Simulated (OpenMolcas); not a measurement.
# C4H5N (pyrrole): levels of theory compared

We compute a comparison of 3 runs (CCSD(T)/ANO-RCC-MB, CCSD(T)/ANO-RCC-VDZ, CCSD(T)/ANO-RCC-VDZP) of C4H5N (pyrrole). 

The calculation is run with OpenMolcas 26.06.

### 1 The structure to begin with

C4H5N has 10 atoms, charge 0, and is taken as a singlet. SMILES: `c1cc[nH]c1`. The shape is that of a PBE0-D4/def2-TZVP optimisation.

Bond lengths: C1–C2 1.417 Å, C2–C3 1.371 Å, C3–N4 1.363 Å, C1–C5 1.371 Å, N4–C5 1.363 Å, C1–H6 1.079 Å, C2–H7 1.079 Å, C3–H8 1.078 Å, N4–H9 1.003 Å, C5–H10 1.078 Å. Some angles: C1–C2–C3 107.3°, C2–C1–C5 107.3°, C2–C3–N4 107.7°, C3–N4–C5 110.0°, C1–C5–N4 107.7°, C1–C2–H7 126.9°, C3–C2–H7 125.7°, C2–C1–H6 126.9°, C5–C1–H6 125.7°, C2–C3–H8 131.0°.

### 2 The energy at CCSD(T)/ANO-RCC-MB (DKH2) (run 1)

The input, struct.xyz:

```xyz
10

C      0.384600     0.594100    -0.956400
C      0.750200    -0.724400    -0.589800
C      0.090300    -1.022300     0.574600
N     -0.655400     0.066100     0.918400
C     -0.486100     1.056300    -0.003400
H      0.721300     1.143400    -1.821400
H      1.421500    -1.381800    -1.119400
H      0.092400    -1.914300     1.179700
H     -1.241900     0.129000     1.729700
H     -0.993800     2.002600     0.090700
```

The input, job.inp:

```
&gateway
  coord
  struct.xyz
  basis
  ANO-RCC-MB
  group
  NoSym

&seward

&scf
  prorbitals
  1 1

&rasscf
  fileorb
  $Project.ScfOrb
  spin
  1
  nactel
  0 0 0
  inactive
  18
  ras2
  0
  outorbitals
  Canonical
  orblisting
  Nothing

&motra
  jobiph
  frozen
  5

&ccsdt
  cct
  triples
  2
  iterations
  50
  extrapolation
  5 4
```

Started as:

```sh
$ export MOLCAS_MEM=1860
$ pymolcas job.inp > job.log
```

Output:

```text
--- Start Module: gateway ---
[...]
--- Stop Module: gateway /rc=_RC_ALL_IS_WELL_ ---
[...]
      Basis functions           30
[...]
       Convergence after  10 Iterations
[...]
::    Total SCF energy                               -208.6420313090
[...]
      Total spin, S                                     0.0000000000
[...]
      Number of active orbitals                  0
[...]
      Spin quantum number                      0.0
[...]
      Active orbitals                            0
[...]
      Number of CSFs                             1
[...]
      Number of root(s) required                 1
[...]
      Convergence after  4 iterations
[...]
      Natural orbitals and occupation numbers for root  1
      ************************************************************************************************************************
      *                                                    Final results                                                     *
      ************************************************************************************************************************
[...]
::    RASSCF root number  1 Total energy:   -208.64203131
[...]
      Total electronic charge=   36.000000
      Total            charge=   -0.000000
[...]
      Dipole Moment (debye):
      Origin of the operator (angstrom)=   -0.0046   -0.0037    0.0182
                   X= -1.2920E+00               Y=  1.3877E-01               Z=  1.7869E+00           Total=  2.2094E+00
      Quadrupole Moment (debye*angstrom):
[...]
--- Start Module: motra ---
[...]
      *** WARNING: Default frozen orbitals is overwritten by user input.
      *** Default values:   5
[...]
--- Stop Module: motra /rc=_RC_ALL_IS_WELL_ ---
--- Start Module: ccsdt ---
[...]
      Convergence after                    14  Iterations
      Total energy (diff) :    -208.97010999       0.00000001
[...]
 METHOD                       : CCSD+T(CCSD)+<T3(1)WT1> = CCSD(T)
[...]
       CCSD     =      -208.9701099860984
[...]
--- Stop Module: ccsdt /rc=_RC_ALL_IS_WELL_ ---
[...]
```

Wall time 4.2 s (1 thread of Arm Neoverse V2, shared host); peak memory 0.38 GiB.

### 3 The energy at CCSD(T)/ANO-RCC-VDZ (DKH2) (run 2)

struct.xyz is that of step 2.

The input, job.inp:

```
&GATEWAY
Coord
struct.xyz
Basis
ANO-RCC-VDZ
Group
NoSym
&SEWARD
&SCF
PrOrbitals
1 1
&RASSCF
FileOrb
$Project.ScfOrb
Spin
1
Nactel
0 0 0
Inactive
18
Ras2
0
OutOrbitals
Canonical
OrbListing
Nothing
&MOTRA
JobIph
Frozen
5
&CCSDT
CCT
Triples
2
Iterations
50
Extrapolation
5 4
```

Started as:

```sh
$ export MOLCAS_MEM=1860
$ pymolcas job.inp > job.log
```

Output:

```text
--- Start Module: gateway ---
[...]
--- Stop Module: gateway /rc=_RC_ALL_IS_WELL_ ---
[...]
      Basis functions           55
[...]
       Convergence after  11 Iterations
[...]
::    Total SCF energy                               -208.8587571763
[...]
      Total spin, S                                     0.0000000000
[...]
      Number of active orbitals                  0
[...]
      Spin quantum number                      0.0
[...]
      Active orbitals                            0
[...]
      Number of CSFs                             1
[...]
      Number of root(s) required                 1
[...]
      Convergence after  4 iterations
[...]
      Natural orbitals and occupation numbers for root  1
      ************************************************************************************************************************
      *                                                    Final results                                                     *
      ************************************************************************************************************************
[...]
::    RASSCF root number  1 Total energy:   -208.85875718
[...]
      Total electronic charge=   36.000000
      Total            charge=   -0.000000
[...]
      Dipole Moment (debye):
      Origin of the operator (angstrom)=   -0.0046   -0.0037    0.0182
                   X= -1.1203E+00               Y=  1.2015E-01               Z=  1.5493E+00           Total=  1.9157E+00
      Quadrupole Moment (debye*angstrom):
[...]
--- Start Module: motra ---
[...]
      *** WARNING: Default frozen orbitals is overwritten by user input.
      *** Default values:   5
[...]
--- Stop Module: motra /rc=_RC_ALL_IS_WELL_ ---
--- Start Module: ccsdt ---
[...]
      Convergence after                    15  Iterations
      Total energy (diff) :    -209.35117410       0.00000004
[...]
 METHOD                       : CCSD+T(CCSD)+<T3(1)WT1> = CCSD(T)
[...]
       CCSD     =      -209.3511740958904
[...]
--- Stop Module: ccsdt /rc=_RC_ALL_IS_WELL_ ---
[...]
```

Wall time 13 s (1 thread of Arm Neoverse V2, shared host); peak memory 0.39 GiB.

### 4 The energy at CCSD(T)/ANO-RCC-VDZP (DKH2, Cholesky decomposition) (run 3)

struct.xyz is that of step 3.

The input, job.input:

```
>>> EXPORT MOLCAS_PRINT=2
&gateway
coord=struct.xyz
basis=ANO-RCC-VDZP
group=NoSym
&seward
high
&scf
prorbitals=1 1
&chcc
frozen=5
&cht3
frozen=5
```

Started as:

```sh
$ export MOLCAS_MEM=1860
$ pymolcas job.input > job.log
```

Output:

```text
--- Start Module: gateway ---
[...]
--- Stop Module: gateway /rc=_RC_ALL_IS_WELL_ ---
[...]
      Basis functions           95
[...]
       Convergence after  11 Iterations
[...]
::    Total SCF energy                               -208.9654509225
[...]
      Total spin, S                                     0.0000000000
[...]
      Total electronic charge=   36.000000
      Total            charge=   -0.000000
[...]
      Dipole Moment (debye):
      Origin of the operator (angstrom)=   -0.0046   -0.0037    0.0182
                   X= -1.0971E+00               Y=  1.1766E-01               Z=  1.5174E+00           Total=  1.8762E+00
      Quadrupole Moment (debye*angstrom):
[...]
--- Start Module: chcc ---
[...]
--- Stop Module: chcc /rc=_RC_ALL_IS_WELL_ ---
[...]
--- Start Module: cht3 ---
[...]
--- Stop Module: cht3 /rc=_RC_ALL_IS_WELL_ ---
[...]
```

Run time: 2.9 min. Hardware: 1 thread of Arm Neoverse V2, shared host; peak memory 0.17 GiB.

### 5 The series

```tsv
run	level	integral approximation	module	energy (Eh)	dipole moment (D) of the reference	HOMO energy (eV)	LUMO energy (eV)	wall time
1	CCSD(T)/ANO-RCC-MB (DKH2)	none	–	-208.976794	2.21	-9.62	5.25	4.2 s
2	CCSD(T)/ANO-RCC-VDZ (DKH2)	none	–	-209.368874	1.92	-8.31	2.39	13 s
3	CCSD(T)/ANO-RCC-VDZP (DKH2, Cholesky decomposition)	CD high	chcc	-209.743844	1.88	-7.99	2.28	2.9 min
```

### 6 Outcome

| quantity | value |
| --- | --- |
| run 3: total energy | -209.74384 Eh |
| run 3: dipole moment (mean-field density) | 1.88 D |
| run 3: HOMO energy (Hartree–Fock orbitals) | -7.99 eV |
| run 3: LUMO energy (Hartree–Fock orbitals) | 2.28 eV |
| run 3: HOMO–LUMO gap (Hartree–Fock orbitals) | 10.27 eV |
| run 3: correlation energy (5 core orbitals frozen) | -778.4 mEh |
| run 3: (T) correction | -32.51 mEh |

In words: In run 1 the basis is minimal, so the values are rough. All runs together took 3.2 min, the longest 2.9 min.
